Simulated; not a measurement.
**Ligand exchange: C2H3ClO + NaNH2 → C2H5NO + NaCl**

Species: C2H3ClO `CC(=O)Cl`, singlet; NaNH2 `[NH2][Na]`, singlet; C2H5NO (acetamide) `CC(N)=O`, singlet; NaCl, singlet. The partners trade Cl for NH2: C–Cl and Na–NH2 bonds give way to C–NH2 and Na–Cl.

Shapes, held fixed at every level: PBE0-D4/def2-TZVP. Flexible molecules stand in one conformer, not always the lowest. Programs: an electronic-structure code. The zero-point and thermal change to 298 K, harmonic and unscaled (PBE0-D4/def2-TZVP), is +11.5 kJ/mol.

```tsv
level	kind	ΔH(298 K) (kJ/mol)	less CCSD(T)/def2-TZVPP
HF/def2-TZVPP	Hartree–Fock	-302.1	-53.9
PBE-D4/def2-TZVPP	GGA	-235.2	+13.0
r2SCAN-D4/def2-TZVPP	meta-GGA	-253.0	-4.8
wB97M-V/def2-TZVPP	range-separated hybrid	-255.0	-6.8
MP2/def2-SVP	perturbation theory	-267.0	-18.8
CCSD(T)/def2-SVP	coupled cluster or CI	-265.5	-17.3
CCSD/def2-TZVPP	coupled cluster or CI	-257.2	-9.0
CCSD(T)/def2-TZVPP	coupled cluster or CI	-248.2	0.0
```

The highest level, CCSD(T)/def2-TZVPP, gives ΔH(298 K) = -248.2 kJ/mol; the levels span -302.1 to -235.2. The column of differences is taken from that level and isn't an error. No measured value is set beside it here. Outer-core shells of Na are correlated in most correlated rows, in sets that cover them unevenly.

Time and hardware: 24 timed runs behind this (inputs of 2 to 9 atoms) took 0.15 to 54 s of wall time each (median 2 s), on 2 to 4 threads of Arm Neoverse V1 (where recorded). Some hosts were shared, so the times are rough. The program was a development build.
